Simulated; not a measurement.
# C3H8O (SMILES CCOC): levels of theory compared

We compute a comparison of 6 runs (HF/STO-3G, HF/def2-SVP, B3LYP/6-31G*, B3LYP/def2-SVP, B2PLYP/def2-TZVP, CCSD(T)/6-31+G*) of C3H8O. 

The calculation is run with an electronic-structure code.

**1. Starting point**

C3H8O: 12 atoms, total charge 0, spin state singlet. As SMILES, `CCOC`. Geometry: relaxed at PBE0-D4/def2-TZVP. This is one conformer, not always the lowest.

Bond lengths: C1–C2 1.507 Å, C2–O3 1.405 Å, O3–C4 1.399 Å, C1–H5 1.092 Å, C1–H6 1.092 Å, C1–H7 1.092 Å, C2–H8 1.102 Å, C2–H9 1.102 Å, C4–H10 1.090 Å, C4–H11 1.100 Å, C4–H12 1.100 Å. Some angles: C1–C2–O3 108.9°, C2–O3–C4 112.4°, C1–C2–H8 110.6°, C1–C2–H9 110.6°, O3–C2–H8 109.9°, O3–C2–H9 109.9°, C2–C1–H5 110.6°, C2–C1–H6 110.6°, C2–C1–H7 110.4°, O3–C4–H10 107.7°.

**2. Energy and forces at HF/STO-3G (run 1)**

Contents of molecule.yaml:

```yaml
crystal:
  periodic: [false, false, false]
  atoms:
    - {symbol: C, position_ang: [-1.552400, 0.504300, 0.733800]}
    - {symbol: C, position_ang: [-0.424200, -0.307900, 0.152000]}
    - {symbol: O, position_ang: [0.626400, 0.556900, -0.197600]}
    - {symbol: C, position_ang: [1.717300, -0.124000, -0.747300]}
    - {symbol: H, position_ang: [-1.913800, 1.234400, 0.007100]}
    - {symbol: H, position_ang: [-1.218500, 1.042600, 1.623000]}
    - {symbol: H, position_ang: [-2.383900, -0.145800, 1.014400]}
    - {symbol: H, position_ang: [-0.764400, -0.862800, -0.737000]}
    - {symbol: H, position_ang: [-0.068400, -1.054400, 0.880100]}
    - {symbol: H, position_ang: [2.482200, 0.614500, -0.988900]}
    - {symbol: H, position_ang: [2.138100, -0.852700, -0.039400]}
    - {symbol: H, position_ang: [1.438600, -0.660100, -1.666100]}
basis:
  gaussian:
    orbitals: STO-3G
output: {forces: true, orbitals: {seedname: orbitals}}
accuracy: high
hamiltonian:
  xc: hf
```

The run is started by

```console
$ dft run molecule.yaml --threads 1 --pin off --max-ram 2610MiB --events-out events.jsonl --progress --plain --runs-dir runs
```

The program printed, cut to the lines that bear on the results:

```text
Warning: RAYON_NUM_THREADS=1 ignored (pool sized by the plan → 1); use --threads N
Functional definition: HF
  name "HF"
[...]
564 factors; integrals over basis functions are off by at most 2.8e-9 eV
[...]
mean field -5189.59713976 eV, -190.7141772508 hartree, gradient 1.7e-8 eV, S^2 0.000000; 0 other end points of the search recorded, 0 dependent functions left out
[...]
reference -5189.59713976 eV, -190.7141772508 hartree; 17, 17 occupied and 11, 11 virtual orbitals, 564 factors
Total energy: -5189.59713976 eV, -190.7141772508 hartree
Atom 0 at    -1.552400     0.504300     0.733800 Å, force    -1.277162     0.859815     0.655374 eV/Å
Atom 1 at    -0.424200    -0.307900     0.152000 Å, force     0.427144    -1.948835    -0.414004 eV/Å
Atom 2 at     0.626400     0.556900    -0.197600 Å, force    -0.133579     2.236687     0.321853 eV/Å
Atom 3 at     1.717300    -0.124000    -0.747300 Å, force     0.758797    -1.118068    -0.461264 eV/Å
Atom 4 at    -1.913800     1.234400     0.007100 Å, force     0.091208    -0.181733     0.185667 eV/Å
Atom 5 at    -1.218500     1.042600     1.623000 Å, force    -0.087298    -0.134591    -0.228504 eV/Å
Atom 6 at    -2.383900    -0.145800     1.014400 Å, force     0.218731     0.174277    -0.073336 eV/Å
Atom 7 at    -0.764400    -0.862800    -0.737000 Å, force    -0.110201    -0.002509     0.199755 eV/Å
Atom 8 at    -0.068400    -1.054400     0.880100 Å, force    -0.220814     0.027510    -0.054871 eV/Å
Atom 9 at     2.482200     0.614500    -0.988900 Å, force     0.078897     0.005728    -0.032453 eV/Å
Atom 10 at     2.138100    -0.852700    -0.039400 Å, force     0.066377     0.057600    -0.191170 eV/Å
Atom 11 at     1.438600    -0.660100    -1.666100 Å, force     0.187900     0.024117     0.092954 eV/Å
Dipole moment:    -0.017378    -0.244247    -0.021397 e Å
```

It took 0.7 s on 1 thread of Arm Neoverse V1, shared host.

**3. Energy and gradient at HF/def2-SVP (run 2)**

Contents of job.yaml:

```yaml
crystal:
  periodic: [false, false, false]
  atoms:
    - {symbol: C, position_ang: [-1.552400, 0.504300, 0.733800]}
    - {symbol: C, position_ang: [-0.424200, -0.307900, 0.152000]}
    - {symbol: O, position_ang: [0.626400, 0.556900, -0.197600]}
    - {symbol: C, position_ang: [1.717300, -0.124000, -0.747300]}
    - {symbol: H, position_ang: [-1.913800, 1.234400, 0.007100]}
    - {symbol: H, position_ang: [-1.218500, 1.042600, 1.623000]}
    - {symbol: H, position_ang: [-2.383900, -0.145800, 1.014400]}
    - {symbol: H, position_ang: [-0.764400, -0.862800, -0.737000]}
    - {symbol: H, position_ang: [-0.068400, -1.054400, 0.880100]}
    - {symbol: H, position_ang: [2.482200, 0.614500, -0.988900]}
    - {symbol: H, position_ang: [2.138100, -0.852700, -0.039400]}
    - {symbol: H, position_ang: [1.438600, -0.660100, -1.666100]}
basis:
  gaussian: {orbitals: def2-SVP}
hamiltonian: {xc: hf}
accuracy: high
output: {forces: true, orbitals: {seedname: orbitals}}
```

The run is started by

```console
$ dft run job.yaml --threads 1 --pin off --max-ram 2610MiB --events-out events.jsonl --progress --plain --runs-dir runs
```

The program printed, cut to the lines that bear on the results:

```text
Warning: RAYON_NUM_THREADS=1 ignored (pool sized by the plan → 1); use --threads N
Functional definition: HF
  name "HF"
[...]
2413 factors; integrals over basis functions are off by at most 7.5e-9 eV
[...]
mean field -5250.82844613 eV, -192.9643862557 hartree, gradient 1.9e-8 eV, S^2 0.000000; 0 other end points of the search recorded, 0 dependent functions left out
[...]
reference -5250.82844613 eV, -192.9643862557 hartree; 17, 17 occupied and 79, 79 virtual orbitals, 2413 factors
Total energy: -5250.82844613 eV, -192.9643862557 hartree
Atom 0 at    -1.552400     0.504300     0.733800 Å, force    -0.175658     0.045221     0.083931 eV/Å
Atom 1 at    -0.424200    -0.307900     0.152000 Å, force     0.352602     0.244688    -0.122203 eV/Å
Atom 2 at     0.626400     0.556900    -0.197600 Å, force     0.048935    -0.967247    -0.135470 eV/Å
Atom 3 at     1.717300    -0.124000    -0.747300 Å, force    -0.182490     0.351006     0.117891 eV/Å
Atom 4 at    -1.913800     1.234400     0.007100 Å, force     0.027814    -0.023270     0.027968 eV/Å
Atom 5 at    -1.218500     1.042600     1.623000 Å, force    -0.004108    -0.016056    -0.045652 eV/Å
Atom 6 at    -2.383900    -0.145800     1.014400 Å, force    -0.002003     0.024149     0.003820 eV/Å
Atom 7 at    -0.764400    -0.862800    -0.737000 Å, force     0.041454     0.093116     0.142249 eV/Å
Atom 8 at    -0.068400    -1.054400     0.880100 Å, force    -0.066442     0.122429    -0.106416 eV/Å
Atom 9 at     2.482200     0.614500    -0.988900 Å, force    -0.025510    -0.089999     0.000935 eV/Å
Atom 10 at     2.138100    -0.852700    -0.039400 Å, force    -0.052819     0.120552    -0.089923 eV/Å
Atom 11 at     1.438600    -0.660100    -1.666100 Å, force     0.038224     0.095411     0.122871 eV/Å
Dipole moment:     0.005243    -0.298384    -0.037534 e Å
```

Run time: 6 s. Hardware: 1 thread of Arm Neoverse V1, shared host; peak memory 0.29 GiB.

Runs 3 to 5 aren't shown in full; the table further down has their settings and results.

**4. Energy and gradient at CCSD(T)/6-31+G(d) (spherical functions) (run 6)**

molecule.yaml, as its differences from that of step 2:

```diff
@@ -17,6 +17,8 @@
   gaussian:
-    orbitals: STO-3G
-output: {forces: true, orbitals: {seedname: orbitals}}
-accuracy: high
-hamiltonian:
-  xc: hf
+    orbitals: 6-31+G_st_-spherical.json
+output:
+  forces: true
+  orbitals: {seedname: orbitals}
+correlation:
+  method: ccsd_t
+  frozen_orbitals: {C: 1, H: 0, O: 1}
```

The basis set 6-31+G* is read from a file made from the Basis Set Exchange's data (not shown).

The run is started by

```console
$ dft run molecule.yaml --threads 1 --pin off --max-ram 2610MiB --events-out events.jsonl --progress --plain --runs-dir runs
```

The program printed:

```text
Warning: RAYON_NUM_THREADS=1 ignored (pool sized by the plan → 1); use --threads N
[... 11 lines left out ...]
4 core orbitals not correlated: weight in the atoms' cores, before any rotation towards them, 1.000 or more for the frozen orbitals, at most 0.000 for the correlated occupied ones
[... 13 lines left out ...]
Total energy: -5271.99278072 eV, -193.7421612064 hartree
[... 12 lines left out ...]
Dipole moment:    -0.003215    -0.288267    -0.032700 e Å
```

Run time: 41 s. Hardware: 1 thread of Arm Neoverse V1, shared host; peak memory 0.47 GiB.

**5. All runs side by side**

| run | level | Cartesian functions | frozen core orbitals | energy (Eh) | dipole moment (D) | HOMO energy (eV) | LUMO energy (eV) | wall time |
| --- | --- | --- | --- | --- | --- | --- | --- | --- |
| 1 | HF/STO-3G | no | – | -190.714177 | 1.18 | -8.95 | 15.12 | 0.7 s |
| 2 | HF/def2-SVP | no | – | -192.964386 | 1.44 | -11.39 | 4.88 | 6 s |
| 3 | B3LYP/6-31G* (Cartesian functions) | yes | – | -194.343949 | 1.12 | -6.80 | 2.56 | 9.3 s |
| 4 | B3LYP/def2-SVP | no | – | -194.200112 | 1.14 | -6.93 | 1.62 | 12 s |
| 5 | B2PLYP/def2-TZVP | no | 4 | -194.243367 | 1.15 | -8.90 | 2.20 | 78 s |
| 6 | CCSD(T)/6-31+G* (spherical functions) | no | 4 | -193.742161 | 1.39 | -11.43 | 2.39 | 41 s |

**6. Summary of results**

| quantity | value |
| --- | --- |
| run 6: total energy | -193.74216 Eh |
| run 6: dipole moment (correlated density) | 1.39 D |
| run 6: HOMO energy (Hartree–Fock orbitals) | -11.43 eV |
| run 6: LUMO energy (Hartree–Fock orbitals) | 2.39 eV |
| run 6: HOMO–LUMO gap (Hartree–Fock orbitals) | 13.82 eV |
| run 6: correlation energy (4 core orbitals frozen) | -634.2 mEh |
| run 6: (T) correction | -16.23 mEh |
| run 6: T1 diagnostic | 0.011 |
| run 6: largest force on an atom | 0.860 eV/Å |

The dipole moment (its size) runs from 1.12 D (B3LYP/6-31G*) to 1.44 D (HF/def2-SVP). The two ends differ in method and basis. Over runs 1, 2, 3, 4, 5 the HOMO–LUMO gap runs from 8.55 eV (B3LYP/def2-SVP) to 24.08 eV (HF/STO-3G). Totals of different functionals can't be ranked against each other. In run 1 the basis is minimal, so the values are rough. All runs together took 2.4 min, the longest 78 s.
